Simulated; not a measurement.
Diatomic S2, multiplicity 3 (the spin of the measured ground state).

D_e counts from the fitted minimum to each atom's lowest state at the same level, without counterpoise.

Frozen-core correlation.

The values were computed with an electronic-structure code (Gaussian orbitals). Values without a source in brackets are computed.

Give the bond energy D_e at the level PBE0/def2-TZVPP.

106.7 kcal/mol

Estimate the bond energy D_e that CCSD/def2-QZVPP returns for this input.

93.1 kcal/mol

Estimate the bond energy D_e that B3LYP/def2-TZVPP returns for this input.

103.1 kcal/mol

The program is a quantum-chemistry and plane-wave code.
